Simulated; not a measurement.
Job for the program: U-CCSD(T)/cc-pVTZ on C3H6 (SMILES C=CC), a point of a bond scan (R = 2.516 Å).

Input:
```yaml
crystal:
  periodic: [false, false, false]
  atoms:
    - {symbol: C, position_ang: [1.24573912, 0.07050533, -0.34899722]}
    - {symbol: C, position_ang: [0.18042594, -0.14572451, 0.41167874]}
    - {symbol: C, position_ang: [-1.23906638, 0.05241166, -0.01610305]}
    - {symbol: H, position_ang: [1.15026196, 0.41909480, -1.37155514]}
    - {symbol: H, position_ang: [2.25010918, -0.09216646, 0.02031564]}
    - {symbol: H, position_ang: [0.32690939, -0.49504454, 1.43066972]}
    - {symbol: H, position_ang: [-2.39868843, 1.73018128, 1.45723944]}
    - {symbol: H, position_ang: [-1.30037968, 0.40264128, -1.04736228]}
    - {symbol: H, position_ang: [-1.80624305, -0.87955666, 0.06398058]}
basis:
  gaussian:
    orbitals: cc-pVTZ
correlation: {method: ccsd_t, electrons: outside_noble_gas}
scf: {omitted_lower_state_checks: [cluster_reference]}
magnetization: {spin_polarized: true, initial_magnetization: 0}
```

Program output:

```
WARN dft: RAYON_NUM_THREADS=2 ignored (pool sized by the plan → 2); use --threads N
Functional definition: HF
these checks for a lower state are left out or cut short: cluster_reference
integrals: 0.89 GiB planned
967 factors; integrals over basis functions are off by at most 9.8e-4 eV
mean field: 0.52 GiB planned
mean field evaluation 1: about -3176.9666 eV, gradient 2.3e1 eV
mean field evaluation 2: about -3176.9686 eV, gradient 2.3e1 eV
mean field evaluation 4: about -3181.0997 eV, gradient 2.8e0 eV
mean field evaluation 8: about -3181.2102 eV, gradient 1.3e-1 eV
mean field evaluation 16: about -3181.2104 eV, gradient 2.4e-4 eV
mean field evaluation 32: about -3183.3700 eV, gradient 1.3e-5 eV
mean field -3183.37001762 eV, -116.9866903819 hartree, gradient 2.3e-6 eV, S^2 1.094848; 4 other end points of the search recorded, 0 dependent functions left out
3 core orbitals not correlated
reference -3183.37001762 eV, -116.9866903819 hartree; 9, 9 occupied and 162, 162 virtual orbitals, 967 factors
second order -12.58011061 eV of doubles, -0.00000000 eV of singles
coupled cluster: 3.94 GiB planned
cycle   1  -13.19172896 eV  change   -6.1e-1 eV  update   8.9e-2
cycle   2  -13.61785597 eV  change   -4.3e-1 eV  update   4.0e-2
cycle   3  -13.74875404 eV  change   -1.3e-1 eV  update   2.8e-2
cycle   4  -13.76616948 eV  change   -1.7e-2 eV  update   1.6e-2
cycle   5  -13.77512910 eV  change   -9.0e-3 eV  update   8.2e-3
cycle   6  -13.78169731 eV  change   -6.6e-3 eV  update   6.6e-3
cycle   7  -13.79163623 eV  change   -9.9e-3 eV  update   5.4e-3
cycle   8  -13.80210654 eV  change   -1.0e-2 eV  update   3.7e-3
cycle   9  -13.80751754 eV  change   -5.4e-3 eV  update   1.9e-3
cycle  10  -13.80836785 eV  change   -8.5e-4 eV  update   8.7e-4
cycle  11  -13.80895482 eV  change   -5.9e-4 eV  update   4.8e-4
cycle  12  -13.80881824 eV  change    1.4e-4 eV  update   2.7e-4
cycle  13  -13.80878373 eV  change    3.5e-5 eV  update   1.2e-4
cycle  14  -13.80876115 eV  change    2.3e-5 eV  update   4.9e-5
cycle  15  -13.80874286 eV  change    1.8e-5 eV  update   2.2e-5
cycle  16  -13.80873565 eV  change    7.2e-6 eV  update   9.8e-6
coupled cluster: 3.96 GiB planned
perturbative correction -0.62032218 eV, -0.0227964195 hartree
WARN: the results are in doubt because among natural orbitals full CI differs from the method by -0.116 eV
Total energy: -3197.79907545 eV, -117.5169484767 hartree
In doubt: among natural orbitals full CI differs from the method by -0.116 eV
Checks for a lower state left out: cluster_reference
```

The calculation finished and met its thresholds. Its determinant has ⟨S²⟩ = 1.09, a mixture of spin states.

Warnings raised: large difference.

Cost: about 5 core-minutes (a rough figure).
